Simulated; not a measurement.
A run for the program: R-PBE/def2-TZVPPD on C2H4 (SMILES C=C) with ghost functions, monomers drawn apart or pushed together. Files ending in .json are basis or fitting sets from the Basis Set Exchange.

Input:
```yaml
crystal:
  periodic: [false, false, false]
  atoms:
    - {symbol: C, position_ang: [0.72255759, 0.10536951, 0.54328835]}
    - {symbol: C, position_ang: [-0.56149168, -0.21801594, 0.49865039]}
    - {symbol: H, position_ang: [1.31211242, 0.21835379, -0.35854265]}
    - {symbol: H, position_ang: [1.23772250, 0.27087242, 1.48170338]}
    - {symbol: H, position_ang: [-1.15372802, -0.33155841, 1.39853380]}
    - {symbol: H, position_ang: [-1.07401047, -0.38261182, -0.44149369]}
basis:
  gaussian:
    orbitals: def2-TZVPPD.json
    ghost_atoms:
      - {symbol: C, position_ang: [-0.25807914, 0.70964840, 4.64162682]}
      - {symbol: C, position_ang: [0.06462741, -0.57429300, 4.69368026]}
      - {symbol: H, position_ang: [-0.35799766, 1.23585448, 3.70006565]}
      - {symbol: H, position_ang: [-0.43589010, 1.28810066, 5.54019578]}
      - {symbol: H, position_ang: [0.16375511, -1.09785439, 5.63692150]}
      - {symbol: H, position_ang: [0.24288075, -1.15542870, 3.79704996]}
hamiltonian:
  xc: {name: PBE}
scf: {lower_state_search: off}
```

It printed:

```
WARN dft: RAYON_NUM_THREADS=2 ignored (pool sized by the plan → 2); use --threads N
Functional definition: PBE
these checks for a lower state are left out or cut short: stability, starts, cluster_reference, orbital_swaps, neighbouring_geometries, increment
integrals: 0.15 GiB planned
1104 factors; their error is unknown
mean field: 1.39 GiB planned
mean field evaluation 1: about -2128.1974 eV, gradient 5.7e1 eV
mean field evaluation 2: about -2117.1395 eV, gradient 8.3e1 eV
mean field evaluation 4: about -2136.1620 eV, gradient 8.9e-1 eV
mean field evaluation 8: about -2136.1432 eV, gradient 5.2e-1 eV
mean field evaluation 16: about -2136.1435 eV, gradient 2.4e-6 eV
mean field -2136.14353544 eV, -78.5018269972 hartree, gradient 2.4e-6 eV, S^2 0.000000; 0 other end points of the search recorded, 0 dependent functions left out
reference -2136.14357304 eV, -78.5018283790 hartree; 8, 8 occupied and 276, 276 virtual orbitals, 1104 factors
Total energy: -2136.14357304 eV, -78.5018283790 hartree
Checks for a lower state left out: stability, starts, cluster_reference, orbital_swaps, neighbouring_geometries, increment
```

Self-consistency was reached.

Cost: roughly 4 core-seconds.
